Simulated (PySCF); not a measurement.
Isomers of C3H5NO, one conformer each; single-point electronic energies without zero-point terms and without any empirical dispersion term.

Level: wB97X-D/pcSseg-2 in PySCF, non-relativistic, each on one gas-phase PBE0-D3(BJ)/def2-TZVP geometry that isn't relaxed in the solvent. The solvent is an IEF-PCM continuum (Bondi radii, 1.10 Å for H, scaled by 1.2). The model holds no explicit solvent molecules, cavitation or dispersion.

```tsv
isomer	relative energy, gas (kcal/mol)	dipole (D)
ethylisocyanate, `C(N=C=O)C`	0.0	3.16
acrylamide, `C(C(N)=O)=C`	3.6	3.70
2-oxazoline, `N1=COCC1`	16.8	1.81
lactonitrile, `[C@H](C#N)(O)C`	17.4	3.38
```

Q: How do the relative energies look in chloroform (ε = 4.711)?

A: 
| isomer | relative energy, solvent (kcal/mol) | E(solvent) − E(gas) (kcal/mol) | dipole in solvent (D) |
| --- | --- | --- | --- |
| ethylisocyanate, `C(N=C=O)C` | 0.6 | -2.8 | 3.72 |
| acrylamide, `C(C(N)=O)=C` | 0.0 | -7.0 | 4.60 |
| 2-oxazoline, `N1=COCC1` | 16.1 | -4.2 | 2.23 |
| lactonitrile, `[C@H](C#N)(O)C` | 14.3 | -6.5 | 4.02 |

acrylamide, `C(C(N)=O)=C` becomes the lowest. Conformers: `[CH3:1][CH2:2][N:3]=[C:4]=[O:5]` with C1–C2–N3–C4 -27°; `[CH2:1]=[CH:2][C:3]([NH2:4])=[O:5]` with C1–C2–C3–N4 179°, C2–C3–N4–H -5° and -177°; `[CH3:1][C@H:2]([OH:3])[C:4]#[N:5]` with C1–C2–O3–H -64°. acrylamide, `C(C(N)=O)=C` gains most from the continuum, and it has the largest gas-phase dipole. The gains span 4.2 kcal/mol, the gas-phase energies 17.4 kcal/mol.

Time and hardware: 8 timed runs behind this (wB97X-D/pcSseg-2 NMR shielding; inputs of 10 atoms) needed 20 to 50 s of wall time each (median 40 s), on one thread of various Arm Neoverse and Intel Xeon processors. The hosts were shared with other jobs.
